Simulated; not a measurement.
# CHO3: the cost of one run

All numbers below are computed with an electronic-structure code (UKS revPBE/STO-3G).

**1. The structure to begin with**

Bond lengths: O1–C2 1.239 Å, C2–O3 1.245 Å, C2–O4 1.310 Å, O4–H5 0.970 Å. Angles: O1–C2–O3 111.5°, O1–C2–O4 123.4°, O3–C2–O4 125.0°, C2–O4–H5 112.4°.

Structure file:

```xyz
5

O     0.7331   -1.1595    0.7647
C     0.0521   -0.3285    0.1482
O    -1.0611   -0.7903   -0.1633
O     0.4687    0.8813   -0.1312
H    -0.1927    1.3970   -0.6185
```

**2. Relaxing the start**

input.yaml reads:

```yaml
crystal:
  periodic: [false, false, false]
  atoms:
    - { symbol: O, position_ang: [0.73306, -1.15952, 0.76469] }
    - { symbol: C, position_ang: [0.05209, -0.3285, 0.14824] }
    - { symbol: O, position_ang: [-1.06114, -0.79029, -0.1633] }
    - { symbol: O, position_ang: [0.46865, 0.88131, -0.13118] }
    - { symbol: H, position_ang: [-0.19266, 1.397, -0.61845] }
magnetization:
  spin_polarized: true
  initial_magnetization: 1
basis:
  gaussian: { orbitals: STO-3G }
hamiltonian:
  xc: revpbe
relax:
  f_tol: 0.02
  max_steps: 40
```

Started as:

```sh
$ dft run input.yaml --threads 1 --pin off --max-ram 2048MiB --backend cpu --events-out ev --progress --plain --runs-dir out
```

What time and memory should one allow on 1 thread of Arm Neoverse V2, shared host?

About 7.8 s, with a peak of 0.11 GiB.
